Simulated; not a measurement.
Born–Oppenheimer molecular dynamics of C₃H₇FOS (13 atoms, charge 0, multiplicity 1). It starts from a relaxed structure.

Method: RKS B3LYP/STO-3G.

```
ensemble                      : NVE (velocity Verlet)
time step                     : 1 fs
steps asked                   : 250
starting velocities drawn for : 1000 K
seed                          : 332191
```

Frames 10 fs apart, positions in Å, forces in eV/Å.

Velocities at 90.0 fs (Å/ps):

```
O 5.58 -6.12 2.89
C -0.27 1.87 -3.87
S -3.97 5.06 -2.11
C -3.18 -1.69 -3.86
C 2.04 -0.74 10.54
F 1.06 1.06 -0.89
H -3.68 4.04 22.97
H -31.06 -3.94 -8.64
H -15.32 3.99 -5.49
H 35.59 -21.49 26.68
H 33.37 -18.15 -1.33
H -15.91 -22.58 -20.48
H 31.54 -19.12 -9.18
```

```xyz
13
Properties=species:S:1:pos:R:3:forces:R:3 time_fs=90.0 energy_less_start_eV=0.754 T=480
O -0.917 -1.692 -0.537 -0.63 1.13 0.67
C 0.211 -0.844 -0.120 0.79 -0.46 0.05
S 1.405 -1.938 0.847 -0.30 0.42 0.21
C -0.246 0.541 0.539 -2.00 -1.85 -1.74
C 0.074 1.806 -0.330 -0.49 0.76 0.98
F -0.968 2.737 0.028 0.31 -0.36 -1.38
H -0.344 -2.442 -0.895 -0.01 -1.05 -0.59
H 0.805 -0.672 -1.041 0.25 0.81 -0.13
H 0.402 -2.537 1.552 0.08 0.11 0.10
H 0.216 0.666 1.494 0.40 0.01 1.45
H -1.393 0.476 0.656 1.73 0.20 0.01
H 0.988 2.303 0.066 0.62 -0.36 -0.37
H 0.247 1.532 -1.425 -0.75 0.64 0.75
13
Properties=species:S:1:pos:R:3:forces:R:3 time_fs=100.0 energy_less_start_eV=0.550 T=621
O -0.890 -1.737 -0.496 -1.84 2.29 0.33
C 0.238 -0.846 -0.183 0.01 -0.61 -0.42
S 1.365 -1.883 0.830 1.17 0.00 0.16
C -0.230 0.461 0.531 -1.98 -0.12 0.95
C 0.080 1.809 -0.223 -0.48 -0.95 -1.97
F -0.945 2.741 -0.008 0.21 0.51 0.53
H -0.441 -2.568 -0.807 1.08 -1.30 -0.66
H 0.755 -0.478 -1.096 0.42 -0.53 -0.25
H 0.325 -2.422 1.511 -0.13 0.02 0.19
H 0.237 0.476 1.513 0.34 0.23 0.57
H -1.344 0.409 0.753 1.03 0.04 -0.56
H 1.110 2.149 0.039 -0.11 0.43 0.20
H 0.081 1.598 -1.352 0.29 0.01 0.94
13
Properties=species:S:1:pos:R:3:forces:R:3 time_fs=110.0 energy_less_start_eV=0.632 T=561
O -0.914 -1.745 -0.473 -0.29 1.86 -0.45
C 0.280 -0.879 -0.272 -1.22 0.11 1.77
S 1.354 -1.831 0.822 1.87 -0.98 0.47
C -0.243 0.377 0.579 -0.54 1.35 -1.20
C 0.065 1.770 -0.172 -0.10 -0.60 -1.61
F -0.916 2.767 -0.026 -0.22 -0.15 0.48
H -0.461 -2.568 -0.822 0.40 -1.27 -0.64
H 0.890 -0.601 -1.162 -0.51 0.14 -0.23
H 0.295 -2.226 1.560 -0.16 -0.08 0.34
H 0.225 0.394 1.584 -0.27 -0.12 -0.25
H -1.361 0.323 0.675 0.69 -0.23 0.07
H 1.052 2.189 0.130 0.21 -0.18 0.16
H 0.128 1.531 -1.298 0.14 0.16 1.09
13
Properties=species:S:1:pos:R:3:forces:R:3 time_fs=120.0 energy_less_start_eV=0.631 T=561
O -0.942 -1.716 -0.496 -1.14 0.08 0.05
C 0.251 -0.908 -0.262 -0.59 0.03 0.37
S 1.388 -1.809 0.831 1.43 -0.75 -0.03
C -0.274 0.367 0.544 -0.44 -1.23 0.61
C 0.053 1.710 -0.163 0.64 1.19 -0.12
F -0.896 2.786 -0.021 0.49 -1.41 -0.45
H -0.584 -2.564 -0.943 0.30 -0.06 -0.13
H 0.692 -0.688 -1.258 0.66 0.46 0.25
H 0.388 -2.007 1.719 -0.10 -0.11 0.31
H 0.122 0.305 1.600 -0.17 0.45 -1.06
H -1.345 0.132 0.635 -0.46 0.64 -0.13
H 1.002 2.080 0.294 0.15 0.00 -0.09
H 0.333 1.441 -1.232 -0.77 0.73 0.42
13
Properties=species:S:1:pos:R:3:forces:R:3 time_fs=130.0 energy_less_start_eV=0.560 T=615
O -1.012 -1.693 -0.534 0.71 -1.18 -1.10
C 0.187 -0.926 -0.220 0.59 0.05 0.53
S 1.453 -1.810 0.848 -0.26 0.01 -0.43
C -0.372 0.325 0.481 1.49 2.50 2.47
C 0.075 1.727 -0.137 0.28 -0.50 -2.01
F -0.861 2.749 -0.024 -0.81 0.65 1.18
H -0.616 -2.486 -1.102 -0.50 0.66 0.53
H 0.791 -0.546 -1.077 -0.25 -0.58 -0.51
H 0.638 -1.839 1.933 -0.06 -0.08 0.10
H 0.054 0.414 1.541 -1.02 -0.56 -1.17
H -1.452 0.345 0.542 -0.96 -0.46 -0.02
H 1.050 1.982 0.336 0.14 0.32 -0.12
H 0.202 1.684 -1.264 0.67 -0.84 0.54
13
Properties=species:S:1:pos:R:3:forces:R:3 time_fs=140.0 energy_less_start_eV=0.659 T=549
O -1.068 -1.690 -0.592 0.98 -1.14 -0.19
C 0.151 -0.942 -0.158 -0.21 -0.24 -0.35
S 1.510 -1.812 0.857 -0.91 0.32 -0.42
C -0.471 0.403 0.483 2.90 -1.43 2.20
C 0.125 1.725 -0.186 -0.51 -0.68 0.72
F -0.851 2.729 0.009 0.26 0.19 -0.76
H -0.685 -2.436 -1.251 -0.36 1.11 1.10
H 0.714 -0.747 -1.106 0.06 0.55 0.26
H 0.933 -1.727 2.093 -0.22 0.06 -0.22
H -0.336 0.320 1.642 0.00 0.69 -2.16
H -1.530 0.336 0.332 -1.43 0.22 -0.58
H 1.086 2.075 0.266 0.05 -0.35 0.28
H 0.384 1.437 -1.247 -0.62 0.70 0.12
13
Properties=species:S:1:pos:R:3:forces:R:3 time_fs=150.0 energy_less_start_eV=0.853 T=415
O -1.091 -1.693 -0.612 1.37 -1.19 -0.04
C 0.106 -0.964 -0.109 0.78 1.08 -0.33
S 1.540 -1.806 0.853 -1.56 0.50 -0.17
C -0.502 0.411 0.467 1.34 -0.46 2.13
C 0.139 1.686 -0.176 -0.80 0.49 -0.04
F -0.831 2.719 0.018 0.75 0.00 -0.08
H -0.643 -2.387 -1.280 -0.64 0.81 0.94
H 0.661 -0.612 -1.021 -0.02 -0.32 0.15
H 1.036 -1.575 2.109 -0.03 -0.11 -0.32
H -0.629 0.571 1.629 0.59 -0.77 -2.43
H -1.464 0.441 0.028 -2.31 -0.26 -0.37
H 1.103 1.924 0.317 0.32 0.29 -0.12
H 0.283 1.540 -1.290 0.20 -0.05 0.66
13
Properties=species:S:1:pos:R:3:forces:R:3 time_fs=160.0 energy_less_start_eV=0.770 T=475
O -1.066 -1.712 -0.582 0.83 -0.66 0.32
C 0.103 -0.931 -0.090 1.21 -0.68 -2.18
S 1.527 -1.786 0.838 -1.60 0.71 0.48
C -0.556 0.368 0.392 2.14 0.91 5.16
C 0.119 1.677 -0.134 0.00 -0.43 -1.89
F -0.782 2.720 0.024 -0.39 1.15 0.54
H -0.621 -2.404 -1.217 -0.16 0.22 0.39
H 0.695 -0.611 -0.992 -0.31 -0.24 -0.06
H 1.018 -1.485 2.080 0.20 -0.29 -0.25
H -0.616 0.460 1.576 0.19 -0.41 -2.58
H -1.552 0.365 0.059 -2.29 -0.04 -0.90
H 1.124 1.890 0.284 0.13 -0.04 0.63
H 0.294 1.560 -1.247 0.06 -0.22 0.34
13
Properties=species:S:1:pos:R:3:forces:R:3 time_fs=170.0 energy_less_start_eV=0.690 T=534
O -1.004 -1.756 -0.518 -0.45 -0.22 0.41
C 0.158 -0.928 -0.195 -1.02 0.08 -0.14
S 1.476 -1.749 0.825 0.22 0.13 0.14
C -0.607 0.348 0.406 4.55 -0.96 2.81
C 0.107 1.653 -0.151 -1.13 -0.37 1.12
F -0.744 2.765 0.046 0.21 0.01 -0.75
H -0.598 -2.507 -1.059 0.30 -0.78 -0.41
H 0.667 -0.705 -1.171 0.14 0.36 0.44
H 0.984 -1.544 2.091 -0.30 0.08 -0.50
H -0.549 0.220 1.585 -0.31 0.91 -2.63
H -1.597 0.250 0.094 -2.72 0.02 -0.84
H 0.993 1.800 0.482 0.94 0.10 0.04
H 0.441 1.435 -1.209 -0.43 0.65 0.32
13
Properties=species:S:1:pos:R:3:forces:R:3 time_fs=180.0 energy_less_start_eV=0.752 T=493
O -0.953 -1.849 -0.460 -1.27 1.25 -0.21
C 0.161 -0.931 -0.296 -0.04 -0.09 1.83
S 1.430 -1.708 0.809 0.29 0.25 0.25
C -0.564 0.287 0.390 2.08 1.69 3.01
C 0.073 1.628 -0.072 0.51 1.37 -1.79
F -0.699 2.813 0.046 -0.29 -0.40 0.89
H -0.562 -2.680 -0.839 1.00 -1.40 -0.74
H 0.716 -0.545 -1.194 -0.50 -0.54 -0.19
H 0.649 -1.544 1.923 0.23 -0.20 -0.21
H -0.578 0.374 1.571 0.28 -1.05 -2.52
H -1.565 0.300 0.106 -2.88 -0.31 -0.99
H 1.040 1.732 0.444 0.52 0.27 0.46
H 0.325 1.629 -1.170 0.06 -0.82 0.20
13
Properties=species:S:1:pos:R:3:forces:R:3 time_fs=190.0 energy_less_start_eV=0.823 T=440
O -0.932 -1.963 -0.447 -0.80 1.49 0.28
C 0.143 -0.938 -0.290 -0.94 -0.53 -1.29
S 1.397 -1.661 0.797 0.86 -0.02 0.27
C -0.556 0.303 0.355 2.30 -1.03 3.75
C 0.100 1.681 -0.057 -0.25 -1.27 -1.17
F -0.665 2.842 0.076 -0.47 -0.06 0.14
H -0.356 -2.758 -0.644 0.59 -1.30 -0.38
H 0.511 -0.714 -1.323 0.57 0.20 0.37
H 0.422 -1.711 1.742 0.41 -0.33 0.41
H -0.487 0.007 1.492 -0.64 1.60 -2.07
H -1.554 0.228 0.051 -2.67 0.30 -0.68
H 1.063 1.820 0.450 0.72 -0.10 0.35
H 0.294 1.422 -1.136 0.31 1.04 0.02
13
Properties=species:S:1:pos:R:3:forces:R:3 time_fs=200.0 energy_less_start_eV=0.621 T=577
O -0.920 -2.063 -0.445 -0.81 0.80 -0.42
C 0.071 -0.984 -0.322 0.36 -0.08 1.48
S 1.388 -1.615 0.795 1.58 -0.13 0.04
C -0.589 0.310 0.342 1.51 0.99 1.48
C 0.160 1.688 -0.094 -0.75 0.50 -0.11
F -0.649 2.858 0.120 0.37 -1.13 0.10
H -0.305 -2.875 -0.526 0.21 -0.25 -0.19
H 0.630 -0.736 -1.273 -0.66 0.09 0.23
H 0.570 -2.094 1.762 -0.43 0.15 0.04
H -0.656 0.270 1.521 0.52 -0.19 -2.56
H -1.594 0.421 0.023 -1.99 -0.03 -0.85
H 1.094 1.791 0.483 0.47 -0.05 0.47
H 0.479 1.722 -1.177 -0.37 -0.67 0.28
```

Of the whole run (250 fs, mean temperature of the second half 509 K): The conserved energy stayed within 3.6 meV per atom of its start (net change 0.79 meV per atom), so there is no drift, though single steps change it by up to 27 meV in the whole system, a sign of fast motions only just resolved. The temperature averaged 0.51 of the 1000 K drawn at the start: a run that starts near a minimum puts about half its kinetic energy into the potential. A run of 0.25 ps of so small a system gives no equilibrium averages. Limits of this set-up: minimal basis.

Run time: 5.1 min on 1 thread of Intel(R) Xeon(R) 6975P-C (Granite Rapids) (shared host), peak memory 0.11 GiB.
